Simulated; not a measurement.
A run for the program: R-SVWN5/def2-TZVPPD on H2O (SMILES O). Files ending in .json are basis or fitting sets from the Basis Set Exchange.

Input:
```yaml
crystal:
  periodic: [false, false, false]
  atoms:
    - {symbol: O, position_ang: [-0.31721363, 0.59981417, 3.45196668]}
    - {symbol: H, position_ang: [0.05647953, 0.04445747, 4.14515227]}
    - {symbol: H, position_ang: [-1.22197327, 0.78529869, 3.72688558]}
basis:
  gaussian:
    orbitals: def2-TZVPPD.json
hamiltonian:
  xc: {name: SVWN5}
scf: {lower_state_search: off}
```

Program output:

```
WARN dft: RAYON_NUM_THREADS=1 ignored (pool sized by the plan → 1); use --threads N
Functional definition: SVWN5
these checks for a lower state are left out or cut short: stability, starts, cluster_reference, orbital_swaps, neighbouring_geometries, increment
integrals: 0.01 GiB planned
302 factors; their error is unknown
mean field: 0.11 GiB planned
mean field evaluation 1: about -2059.8024 eV, gradient 6.1e1 eV
mean field evaluation 2: about -2030.3752 eV, gradient 1.3e2 eV
mean field evaluation 4: about -2065.5609 eV, gradient 1.1e0 eV
mean field evaluation 8: about -2065.5604 eV, gradient 1.2e-2 eV
mean field -2065.56043383 eV, -75.9079458561 hartree, gradient 8.7e-7 eV, S^2 0.000000; 0 other end points of the search recorded, 0 dependent functions left out
reference -2065.56047152 eV, -75.9079472410 hartree; 5, 5 occupied and 69, 69 virtual orbitals, 302 factors
Total energy: -2065.56047152 eV, -75.9079472410 hartree
Checks for a lower state left out: stability, starts, cluster_reference, orbital_swaps, neighbouring_geometries, increment
```

The run converged.

Cost: very roughly 0.13 core-seconds.
